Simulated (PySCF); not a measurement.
**NO (nitric oxide): U-revPBE/def2-TZVPPD**

What is the vertical ionisation energy of NO (nitric oxide) at U-revPBE/def2-TZVPPD? Input form: a Python script.

Program for the calculation: PySCF 2.14.0.

3 further runs of the same task are left out: 1 that didn't finish, 2 set aside as unsound or not needed. Runs told in other sessions of the task aren't counted.

## (1) The structure to begin with

NO: 2 atoms, total charge 0, spin state doublet. As SMILES, `[N]=O`. The shape is that of a GFN2-xTB optimisation.

Bond lengths: N1–O2 1.155 Å.

## (2) A single-point energy at U-revPBE/def2-TZVPPD

run.py

```python
# [N]=O
from pyscf import gto, dft

mol = gto.M(
    atom='N -0.490230 0.179450 -0.247330; O 0.490230 -0.179450 0.247330',
    charge=0,
    basis='def2-tzvppd',
    spin=1,
    verbose=3,
    max_memory=1860,
)

calc0 = dft.UKS(mol, xc='revpbe')
calc0.conv_tol = 1e-10
calc0.grids.level = 5
calc0.kernel()
if not calc0.converged:
    calc0 = calc0.newton().run(calc0.mo_coeff, calc0.mo_occ)

e_tot = calc0.e_tot
print('Final energy', e_tot)
```

On the command line:

```sh
OMP_NUM_THREADS=1 python run.py
```

What it wrote:

```text
converged SCF energy = -129.919578965931  <S^2> = 0.75213752  2S+1 = 2.0021364
Final energy -129.91957896593132
```

Wall time 6 s (1 thread of Intel Xeon Platinum 8375C at 2.90GHz (Ice Lake), shared host); peak memory 0.36 GiB.

## (3) The singlet cation

input.py

```python
from pyscf import gto, dft

mol = gto.M(
    atom='N -0.490230 0.179450 -0.247330; O 0.490230 -0.179450 0.247330',
    charge=1,
    verbose=3,
    max_memory=1860,
    basis='def2-tzvppd',
)

mf = dft.RKS(mol, xc='revpbe')
mf.conv_tol = 1e-10
mf.grids.level = 5
mf.kernel()
if not mf.converged:
    mf = mf.newton().run(mf.mo_coeff, mf.mo_occ)

e_final = mf.e_tot
print(f'total energy: {e_final:.8f} hartree')
```

On the command line:

```sh
OMP_NUM_THREADS=1 python input.py
```

What it wrote:

```text
converged SCF energy = -129.557048725596
total energy: -129.55704873 hartree
```

Run time: 3.9 s. Hardware: 1 thread of Intel Xeon Platinum 8375C at 2.90GHz (Ice Lake), shared host; peak memory 0.35 GiB.

## (4) Results

Level: U-revPBE/def2-TZVPPD.

| quantity | value |
| --- | --- |
| doublet NO: total energy | -129.91958 Eh |
| doublet NO: dipole moment | 0.21 D |
| doublet NO: HOMO energy (highest over α and β) | -4.47 eV |
| doublet NO: LUMO energy (lowest over α and β) | -4.14 eV |
| doublet NO: ⟨S²⟩ | 0.752 |
| singlet cation: total energy | -129.55705 Eh |
| singlet cation: HOMO energy | -22.94 eV |
| singlet cation: LUMO energy | -15.42 eV |
| singlet cation: HOMO–LUMO gap | 7.52 eV |
| vertical ionisation energy (to the singlet cation) | 9.865 eV |

In words: The vertical ionisation energy comes to 9.86 eV (227 kcal/mol).
